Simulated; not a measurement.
Results of HSE06 (PAW) for diamond-structure Si.

A relaxed, unreconstructed slab of the (111) face has 12 atoms, two equal faces of 12.812 Å² each and an energy of -7630.3294 eV. It is cut so that each outermost atom keeps one bond and has three dangling bonds, not along the usual, more stable (111) cut that leaves one dangling bond per surface atom. No magnetic moments were set. A bulk cell of 6 atoms with the same orientation and in-plane k mesh has -3817.7337 eV. Energies are extrapolated to zero smearing.

Run with plane-wave cutoff 500 eV, 6×6×1 k mesh (along the axes of the cell as run), gaussian smearing 0.02 eV, scalar-relativistic PAW data made under PBE.

Worked out: γ = (E_slab − N E_bulk per atom)/2A = [-7630.3294 − 12 × (-3817.7337/6)]/(2 × 12.812) = 0.2005 eV/Å². With 16.022 J/m² per eV/Å² this is 3.21 J/m², or 2.57 eV per surface cell and face.

Note: the run warned that the count of filled bands differs between k points; the run warned that its SCF threshold was loose for the stress; the run warned that its exchange threshold was loose for the stress.

The program is a quantum-chemistry and plane-wave code.
